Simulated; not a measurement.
Results of r²SCAN (plane waves, PAW) for cubic perovskite KNbO3 (cubic high-temperature phase).

Run with plane-wave cutoff 600 eV, 6×6×6 k mesh, no spin polarisation, scalar-relativistic PAW data made under PBE.

The cell has the measured lattice: a = 4.0200 Å, b = 4.0200 Å, c = 4.0200 Å, α = 90.00°, β = 90.00°, γ = 90.00°.

Q: Estimate the elastic constant C44, elastic constant C11, Young modulus (polycrystalline Voigt-Reuss-Hill average) and elastic constant C12 that the calculation returns.

A: 
- elastic constant C44 = 99.6 GPa
- elastic constant C11 = 393 GPa
- Young modulus = 295 GPa
- elastic constant C12 = 73.9 GPa

Note: held by symmetry at 0 K, a high-temperature phase can be a saddle point; the cell isn't this level's own, so it is under some stress, which shifts stiffness and frequencies.

Elastic constants are with the ions relaxed.

The computed numbers hold no vibrational or temperature effects.

Computing time: very roughly 60 core-seconds.
